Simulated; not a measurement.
Computed with an electronic-structure code on PBE0-D4/def2-TZVP structures; ΔE is electronic, products minus reactants. CBS: MP2 limit from def2 TZ/QZ plus the TZ coupled-cluster correction, frozen cores. This one scheme is used for every species. DFT in def2-TZVPP. Each species was taken in one conformer, which may not be the lowest.

Reaction (substitution at a C–S bond): `NCSP` + `N#CO` → `N#COCN` + `PS`

`NCSP`:

```xyz
10

N     0.743    0.442   -1.464
C     1.176   -0.063   -0.206
S    -0.002   -1.135    0.747
P    -1.509    0.291    1.067
H    -0.017    1.102   -1.352
H     0.434   -0.299   -2.078
H     1.466    0.763    0.442
H     2.044   -0.714   -0.335
H    -1.699    0.109    2.461
H    -2.636   -0.497    0.718
```

`N#CO`:

Cartesian coordinates in Å:
```
N 0.589 1.104 1.023
C 0.265 0.354 0.210
O -0.045 -0.462 -0.741
H -0.810 -0.997 -0.492
```

`N#COCN`:

Cartesian coordinates in Å:
```
N 2.904 -0.902 -0.010
C 1.810 -0.697 -0.324
O 0.602 -0.474 -0.677
C -0.229 0.228 0.370
N -1.521 0.436 -0.079
H 0.287 1.167 0.570
H -0.204 -0.421 1.245
H -2.053 -0.406 -0.234
H -1.597 1.069 -0.861
```

`PS`:

```xyz
5

P     0.242   -0.620    0.447
S    -0.329    0.839   -0.975
H    -0.892   -0.505    1.294
H     1.034    0.224    1.268
H    -0.055    0.061   -2.034
```

Problem. Is it downhill or uphill in electronic energy at CCSD(T)/CBS, and by how much? (An estimate is asked.)

Solution. Computed: Uphill: ΔE = +6.5 kJ/mol.

Problem. What do these levels give: BLYP-D4, PBE0-D4, CAM-B3LYP-D4, r2SCAN, HF/def2-SVP, HF/CBS(def2)? (Best estimate.)

Solution. The calculation gave: BLYP-D4 0.5, PBE0-D4 6.5, CAM-B3LYP-D4 -5.1, r2SCAN -0.1, HF/def2-SVP -21.8, HF/CBS(def2) -16.4 kJ/mol.

Largest T1 diagnostic among the species: 0.014.

In def2-TZVPP, CCSD(T) changes the Hartree–Fock value by +18.1 kJ/mol (the triples alone add +2.4 kJ/mol) and MP2 changes it by +24.1 kJ/mol. The D4 term adds +7.6 kJ/mol with B3LYP and +3.9 kJ/mol with PBE0; it sums over pairs of atoms, weighted by their polarisabilities, and B3LYP, whose exchange is more repulsive, gets the larger term.

B3LYP here is the variant with VWN-RPA as its local correlation; programs differ in this.

Wall times of runs on species here (4 to 10 atoms): BLYP-D4/def2-TZVPP single point (4 runs), 0.85 to 3.9 s each; CCSD(T)/def2-SVP single point (4 runs), 0.35 to 11 s each; CAM-B3LYP-D4/def2-TZVPP single point (4 runs), 1.2 to 6 s each; B3LYP-D4/def2-TZVPP single point (4 runs), 1.5 to 8.1 s each; CCSD(T)/def2-TZVPP single point (4 runs), 4.2 s to 3.1 min each; PBE0-D4/def2-TZVP vibrational analysis (4 runs), 20 s to 4.3 min each. They ran on 2 threads of various AMD EPYC and Arm Neoverse processors. The hosts were shared, and the program was a development build.
